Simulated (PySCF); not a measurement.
The numbers are results of PySCF with TPSSh-D3(BJ)/def2-TZVP // CAM-B3LYP-D3(BJ)/def2-TZVP, not measurements. Gas-phase values, no solvent. Delta-SCF ions had no search for a lower state. Excitations are Tamm–Dancoff values on a coarser integration grid. The basis has no diffuse functions, so Rydberg states are missing or too high.

Reference species (SMILES): `C#CCC` (neutral, multiplicity 1).

The dipole moment is 0.82 D and the HOMO comes out as -6.98 eV. The S1–T1 gap (TDA) comes out as 1.39 eV and the vertical ionisation energy (Delta-SCF) is 9.98 eV.

Changed species: `C=C1CC1`.

Problem. What does the change do to the dipole moment, HOMO, S1–T1 gap (TDA) and vertical ionisation energy (Delta-SCF)?

Solution. the dipole moment drops by 0.39 D, to 0.43 D; the HOMO goes up by 0.21 eV, to -6.77 eV; the S1–T1 gap (TDA) increases by 0.81 eV, to 2.20 eV; the vertical ionisation energy (Delta-SCF) falls by 0.38 eV, to 9.60 eV.
